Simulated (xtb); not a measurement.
# GFN2-xTB run of C2H3Al (SMILES [CH]1=[CH][AlH]1)

Aim: the vertical electron affinity of C2H3Al at GFN2-xTB, from 2 runs. 

Program for the calculation: xtb 6.7.1 later snapshot.

9 further runs of the same task are left out: 9 set aside as unsound or not needed.

### Step 1. The structure to begin with

The species is C2H3Al (6 atoms), meant as a singlet with charge 0. SMILES: `[CH]1=[CH][AlH]1`. Geometry: a GFN2-xTB relaxation, a rough one for these elements and not checked as a minimum.

Bond lengths: C1–C2 1.401 Å, C1–Al3 1.915 Å, C2–Al3 1.918 Å, C1–H4 1.092 Å, C2–H5 1.091 Å, Al3–H6 1.559 Å. Angles: C1–C2–Al3 68.5°, C2–C1–Al3 68.7°, C1–Al3–C2 42.9°, C1–C2–H5 124.1°, Al3–C2–H5 167.4°, C2–C1–H4 124.4°, Al3–C1–H4 167.0°, C1–Al3–H6 158.6°, C2–Al3–H6 158.5°.

### Step 2. Energy and gradient at GFN2-xTB

Input file input.inp:

```
$chrg 0
$spin 0
$end
```

Input file coord:

```
$coord
     -1.254286817959     -0.961284782336     -0.581960057340  c
      0.929726356055      0.305077385560     -1.378309543518  c
      0.368232032645      0.729302003277      2.176605447605  al
     -2.487427600584     -2.051165427453     -1.826439196712  h
      1.610783651370      0.322595146735     -3.325086499847  h
      0.832972378474      1.655494571478      4.935208747073  h
$end
```

Run with:

```
$ xtb coord --input input.inp --grad --json > out.txt 2> xtb.err
```

The program printed:

```text
* xtb version 6.7.1
   ID    Z sym.   atoms
    1    6 c      1, 2
    2   13 al     3
    3    1 h      4-6

           -------------------------------------------------
          |                Calculation Setup                |
           -------------------------------------------------

          program call               : xtb coord --input input.inp --grad --json
          coordinate file            : coord
          omp threads                :                     1

           -------------------------------------------------
          |                 G F N 2 - x T B                 |
           -------------------------------------------------

      * Hamiltonian:
        H0-scaling (s, p, d)           1.850000    2.230000    2.230000
        zeta-weighting                 0.500000
      * Dispersion:
        s8                             2.700000
        a1                             0.520000
        a2                             5.000000
        s9                             5.000000
      * Repulsion:
        kExp                           1.500000    1.000000
        rExp                           1.000000
      * Coulomb:
        alpha                          2.000000
        third order                    shell-resolved
        anisotropic                    true
        a3                             3.000000
        a5                             4.000000
        cn-shift                       1.200000
        cn-exp                         4.000000
        max-rad                        5.000000

          ...................................................
          :                      SETUP                      :
          :.................................................:
          :  # basis functions                  21          :
          :  # atomic orbitals                  20          :
          :  # shells                           10          :
          :  # electrons                        14          :
          :  max. iterations                   250          :
          :  Hamiltonian                  GFN2-xTB          :
          :  restarted?                      false          :
          :  GBSA solvation                  false          :
          :  PC potential                    false          :
          :  electronic temp.          300.0000000     K    :
          :  accuracy                    1.0000000          :
          :  -> integral cutoff          0.2500000E+02      :
          :  -> integral neglect         0.1000000E-07      :
          :  -> SCF convergence          0.1000000E-05 Eh   :
          :  -> wf. convergence          0.1000000E-03 e    :
          :  Broyden damping             0.4000000          :
          :  net charge                          0          :
          :  unpaired electrons                  0          :
          ...................................................

 iter      E             dE          RMSdq      gap      omega  full diag
   1     -6.7336798 -0.673368E+01  0.289E+01    2.57       0.0  T
   2     -6.7927638 -0.590840E-01  0.146E+01    1.98       1.0  T
   3     -6.5215519  0.271212E+00  0.118E+01    1.11       1.0  T
   4     -6.7661062 -0.244554E+00  0.425E+00    2.19       1.0  T
   5     -6.8241137 -0.580075E-01  0.135E+00    1.83       1.0  T
   6     -6.8256917 -0.157800E-02  0.444E-01    1.63       1.0  T
   7     -6.8258639 -0.172140E-03  0.322E-01    1.71       1.0  T
   8     -6.8260438 -0.179962E-03  0.233E-01    1.70       1.0  T
   9     -6.8261160 -0.722155E-04  0.152E-01    1.69       1.0  T
  10     -6.8261891 -0.731129E-04  0.422E-02    1.68       1.0  T
  11     -6.8261942 -0.508933E-05  0.702E-03    1.67       5.8  T
  12     -6.8261943 -0.111542E-06  0.921E-04    1.67      44.3  T
  13     -6.8261943 -0.609986E-09  0.309E-04    1.67     132.1  T

   *** convergence criteria satisfied after 13 iterations ***

         #    Occupation            Energy/Eh            Energy/eV
      -------------------------------------------------------------
         1        2.0000           -0.5728666             -15.5885
         2        2.0000           -0.5013618             -13.6427
         3        2.0000           -0.4985274             -13.5656
         4        2.0000           -0.4534769             -12.3397
         5        2.0000           -0.3843463             -10.4586
         6        2.0000           -0.3815867             -10.3835
         7        2.0000           -0.3280463              -8.9266 (HOMO)
         8                         -0.2666176              -7.2550 (LUMO)
         9                         -0.2232785              -6.0757
        10                         -0.2142920              -5.8312
        11                         -0.2139750              -5.8226
        12                         -0.1141650              -3.1066
       ...                                ...                  ...
        20                          1.4281226              38.8612
      -------------------------------------------------------------
                  HL-Gap            0.0614287 Eh            1.6716 eV
             Fermi-level           -0.2973319 Eh           -8.0908 eV

 SCC (total)                   0 d,  0 h,  0 min,  0.003 sec
 SCC setup                      ...        0 min,  0.000 sec (  2.196%)
 Dispersion                     ...        0 min,  0.000 sec (  1.130%)
 classical contributions        ...        0 min,  0.000 sec (  0.216%)
 integral evaluation            ...        0 min,  0.000 sec ( 12.527%)
 iterations                     ...        0 min,  0.002 sec ( 61.285%)
 molecular gradient             ...        0 min,  0.001 sec ( 20.420%)
 printout                       ...        0 min,  0.000 sec (  1.783%)

         :::::::::::::::::::::::::::::::::::::::::::::::::::::
         ::                     SUMMARY                     ::
         :::::::::::::::::::::::::::::::::::::::::::::::::::::
         :: total energy              -6.725122246932 Eh    ::
         :: gradient norm              0.000798138656 Eh/a0 ::
         :: HOMO-LUMO gap              1.671558989749 eV    ::
         ::.................................................::
         :: SCC energy                -6.826194112279 Eh    ::
         :: -> isotropic ES            0.027021731731 Eh    ::
         :: -> anisotropic ES          0.004640122228 Eh    ::
         :: -> anisotropic XC         -0.003024160844 Eh    ::
         :: -> dispersion             -0.002182948158 Eh    ::
         :: repulsion energy           0.101071865347 Eh    ::
         :: add. restraining           0.000000000000 Eh    ::
         :: total charge               0.000000000000 e     ::
         :::::::::::::::::::::::::::::::::::::::::::::::::::::

           -------------------------------------------------
          |                Property Printout                |
           -------------------------------------------------

    * Orbital Energies and Occupations

         #    Occupation            Energy/Eh            Energy/eV
      -------------------------------------------------------------
         1        2.0000           -0.5728666             -15.5885
         2        2.0000           -0.5013618             -13.6427
         3        2.0000           -0.4985274             -13.5656
         4        2.0000           -0.4534769             -12.3397
         5        2.0000           -0.3843463             -10.4586
         6        2.0000           -0.3815867             -10.3835
         7        2.0000           -0.3280463              -8.9266 (HOMO)
         8                         -0.2666176              -7.2550 (LUMO)
         9                         -0.2232785              -6.0757
        10                         -0.2142920              -5.8312
        11                         -0.2139750              -5.8226
        12                         -0.1141650              -3.1066
        13                         -0.0739163              -2.0114
        14                          0.0017978               0.0489
        15                          0.1751605               4.7664
        16                          0.1917909               5.2189
        17                          0.2667869               7.2596
        18                          0.4388460              11.9416
       ...                                ...                  ...
        20                          1.4281226              38.8612
      -------------------------------------------------------------
                  HL-Gap            0.0614287 Eh            1.6716 eV
             Fermi-level           -0.2973319 Eh           -8.0908 eV

     #   Z          covCN         q      C6AA      α(0)
     1   6          2.748    -0.145    31.711     9.221
     2   6          2.748    -0.146    31.720     9.222
     3  13          2.566     0.298    96.144    20.072
     4   1          0.924     0.017     2.780     2.608
     5   1          0.924     0.017     2.779     2.607
     6   1          0.879    -0.041     3.885     3.086

 Mol. C6AA /au·bohr⁶  :        682.374394
 Mol. C8AA /au·bohr⁸  :      30016.485655
 Mol. α(0) /au        :         46.814480

Wiberg/Mayer (AO) data.
largest (>0.10) Wiberg bond orders for each atom

 ---------------------------------------------------------------------------
     #   Z sym  total        # sym  WBO       # sym  WBO       # sym  WBO
 ---------------------------------------------------------------------------
     1   6      3.877 --     2      1.742     3      1.129     4      0.942
     2   6      3.875 --     1      1.742     3      1.126     5      0.943
     3  13      3.235 --     1      1.129     2      1.126     6      0.903
     4   1      1.000 --     1      0.942
     5   1      1.000 --     2      0.943
     6   1      0.998 --     3      0.903
 ---------------------------------------------------------------------------

Topologies differ in total number of bonds
Writing topology from bond orders to xtbtopo.mol

molecular dipole:
                 x           y           z       tot (Debye)
 q only:        0.108       0.216       0.645
   full:        0.087       0.178       0.531       1.441
molecular quadrupole (traceless):
                xx          xy          yy          xz          yz          zz
 q only:       -0.350      -0.146      -0.101       0.207       0.249       0.452
  q+dip:       -2.466       0.794      -2.204       1.120       2.517       4.670
   full:       -0.456      -1.950       1.308       0.595      -0.407      -0.852

           -------------------------------------------------
          | TOTAL ENERGY               -6.725122246932 Eh   |
          | GRADIENT NORM               0.000798138656 Eh/α |
          | HOMO-LUMO GAP               1.671558989749 eV   |
           -------------------------------------------------

------------------------------------------------------------------------
------------------------------------------------------------------------
 total:
 * wall-time:     0 d,  0 h,  0 min,  0.010 sec
 *  cpu-time:     0 d,  0 h,  0 min,  0.010 sec
 * ratio c/w:     1.000 speedup
 SCF:
 * wall-time:     0 d,  0 h,  0 min,  0.003 sec
 *  cpu-time:     0 d,  0 h,  0 min,  0.003 sec
 * ratio c/w:     1.000 speedup
```

Standard error:

```text
normal termination of xtb
```

It took 0.022 s on 1 thread of Arm Neoverse V1, shared host.

(Continued in part 2 of 2.)
